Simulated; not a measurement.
Input file for the program: R-CCSD(T)/aug-cc-pV(D+d)Z on CH3Cl (SMILES CCl) with ghost functions, monomers drawn apart or pushed together. Files ending in .json are basis or fitting sets from the Basis Set Exchange.

Input:
```yaml
crystal:
  periodic: [false, false, false]
  atoms:
    - {symbol: C, position_ang: [0.54166539, -0.45954345, 1.10028371]}
    - {symbol: Cl, position_ang: [-1.00396213, 0.40608183, 1.41868456]}
    - {symbol: H, position_ang: [0.30404854, -1.39275859, 0.59959812]}
    - {symbol: H, position_ang: [1.15361952, 0.17352821, 0.46564768]}
    - {symbol: H, position_ang: [1.02877986, -0.64237881, 2.05279912]}
basis:
  gaussian:
    orbitals: aug-cc-pV_D+d_Z.json
    ghost_atoms:
      - {symbol: C, position_ang: [-0.06201248, 0.13335576, 4.35913304]}
      - {symbol: N, position_ang: [0.94667371, -0.40665693, 4.43052415]}
      - {symbol: H, position_ang: [-0.99958548, 0.63340398, 4.26970452]}
magnetization: {spin_polarized: false}
correlation: {method: ccsd_t, electrons: outside_noble_gas}
scf: {lower_state_search: off}
```

Question: Give the final energy of this run.

Answer: -499.4729 hartree (reference determinant -499.1243, T1 diagnostic 0.008).

Question: How many basis functions does it have, and what does it roughly cost on one machine?

Answer: 137 functions; about 14 core-seconds (a rough figure).
